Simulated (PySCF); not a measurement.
Intended: CH3Cl, triplet, at the geometry of the source list (a higher spin typed on purpose: for a closed-shell molecule this is an excited state), MN15/def2-SVP run with PySCF.

PySCF was given this input:
```python
from pyscf import gto, scf, dft

mol = gto.M(
    atom='''
C    -0.149500   -0.008000   -0.003900
Cl    1.620700    0.086600    0.042100
H    -0.435900   -0.647800   -0.832500
H    -0.493700   -0.425300    0.937000
H    -0.541500    0.994500   -0.142800
''',
    basis='def2-svp',
    charge=0,
    spin=2,
    verbose=4,
)

mf = dft.UKS(mol)
mf.xc = 'mn15'
mf.kernel
print('E =', mf.e_tot)
```

It wrote (shortened):

```
PySCF version 2.14.0

[INPUT] verbose = 4
[INPUT] num. atoms = 5
[INPUT] num. electrons = 26
[INPUT] charge = 0
[INPUT] spin (= nelec alpha-beta = 2S) = 2
[INPUT] symmetry False subgroup None
[INPUT] Mole.unit = angstrom
[INPUT] Symbol           X                Y                Z      unit          X                Y                Z       unit  Magmom
[INPUT]  1 C     -0.149500000000  -0.008000000000  -0.003900000000 AA   -0.282514055622  -0.015117808997  -0.007369931886 Bohr   0.0
[INPUT]  2 Cl     1.620700000000   0.086600000000   0.042100000000 AA    3.062679130083   0.163650282387   0.079557469844 Bohr   0.0
[INPUT]  3 H     -0.435900000000  -0.647800000000  -0.832500000000 AA   -0.823731617698  -1.224164583493  -1.573196998700 Bohr   0.0
[INPUT]  4 H     -0.493700000000  -0.425300000000   0.937000000000 AA   -0.932957787698  -0.803700520778   1.770673378717 Bohr   0.0
[INPUT]  5 H     -0.541500000000   0.994500000000  -0.142800000000 AA   -1.023286696452   1.879332630880  -0.269852890588 Bohr   0.0

nuclear repulsion = 51.5764877660015
number of shells = 23
number of NR pGTOs = 81
number of NR cGTOs = 47
basis = def2-svp
ecp = {}
E = 0
```

Task: What went wrong, and how is it mended?

Result: mf.kernel was named but not called. No SCF is run; the script ends without an error and prints an energy of 0. Mend: mf.kernel().
```diff
 mf.xc = 'mn15'
-mf.kernel
-print('E =', mf.e_tot)
+mf.kernel()
```
The mended run converges to -499.45694 Eh.
